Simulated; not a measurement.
Species: C4H6S, charge 0, multiplicity 1. 
Geometry from a B3LYP-D3(BJ)/def2-TZVP optimisation:
```xyz
11

C     -1.3436     0.0597    -0.0770
C     -0.7208    -1.3022    -0.0537
C      0.6008    -1.3627     0.0220
C      1.3435    -0.0632     0.0769
S      0.0562     1.2477     0.0148
H     -1.9152     0.2296    -0.9922
H     -2.0168     0.2132     0.7694
H     -1.3523    -2.1815    -0.0983
H      1.1506    -2.2959     0.0451
H      1.9270     0.0329     0.9953
H      2.0287     0.0492    -0.7663
```
Charge 0, spin multiplicity 1.


Wanted: enthalpy of formation at 298 K (from the atomisation energy, B3LYP-D3(BJ)/def2-TZVP harmonic zero-point and thermal terms from the program, and the atoms' enthalpies of formation in the G2/97 table; no spin-orbit terms, and no core term in the frozen-core levels), in kcal/mol. Valence correlation only, unless marked. UHF or UKS for open shells. No spin-orbit coupling. No relativistic terms. The coupled-cluster limit lacks core correlation, which all-electron functionals hold. CBS(X,Y): correlation extrapolated as X^-3; Hartree-Fock from the larger set. [CCSD(T)-MP2]/basis is that difference in the basis named.

Measured: 20.8 kcal/mol (CRC Handbook, as tabulated in the package chemicals); it holds spin-orbit and relativistic effects, and any other conformers, which these rows lack, and core correlation, which the frozen-core levels lack. This is an older compilation, not checked against later work.

| level | program | enthalpy of formation at 298 K (kcal/mol) | error against measurement |
|---|---|---|---|
| PBE-D3(BJ)/def2-TZVPD | unnamed code + dftd3 | -11.4 | -32.2 |
| r2SCAN-D3(BJ)/def2-TZVPD | unnamed code + dftd3 | 16.2 | -4.6 |
| PBE0/def2-SVP | unnamed code | 4.6 | -16.2 |
| RI-MP2/aug-cc-pV(Q+d)Z | unnamed code | 9.9 | -10.9 |
| SCS-MP2/aug-cc-pV(D+d)Z | unnamed code | 84.1 | 63.3 |
| RI-MP2/CBS(cc-pV(T+d)Z,cc-pV(Q+d)Z)+[CCSD(T)-MP2]/cc-pV(T+d)Z | unnamed code | 21.2 | 0.4 |
| RI-MP2/CBS(aug-cc-pV(T+d)Z,aug-cc-pV(Q+d)Z)+[CCSD(T)-MP2]/aug-cc-pV(T+d)Z | unnamed code | 21.1 | 0.3 |
